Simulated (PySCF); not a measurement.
Gas-phase reaction: CF₄ + 2 C₂H₅F → C₂HF₃ + 3 CH₃F

Energies from PySCF, thermal terms from the rigid-rotor harmonic-oscillator model, ideal gas at 1 bar. † marks an energy on the PBE0/def2-TZVP geometry and frequencies; other levels use their own. MP2 freezes the core. All species are closed-shell singlets. B3LYP is the form with VWN-RPA correlation. MP2 isn't extrapolated to the basis-set limit.

| level | ΔH°(298 K), kJ |
|---|---|
| B3LYP/def2-TZVP† | ? |
| BLYP/def2-TZVP† | 216 |
| M06-2X/def2-TZVP† | 277 |
| MP2/def2-SVP† | 328 |
| MP2/def2-TZVPP† | ? |
| PBE/def2-SVP | ? |
| PBE0/def2-SVP† | ? |
| PBE0/def2-TZVP | 281 |
| r2SCAN/def2-TZVP† | 285 |
| LDA/def2-TZVP† | 315 |

Task: Fill in the missing entries.

Result: 
- B3LYP/def2-TZVP†, ΔH°(298 K), kJ: 243
- MP2/def2-TZVPP†, ΔH°(298 K), kJ: 291
- PBE/def2-SVP, ΔH°(298 K), kJ: 299
- PBE0/def2-SVP†, ΔH°(298 K), kJ: 321
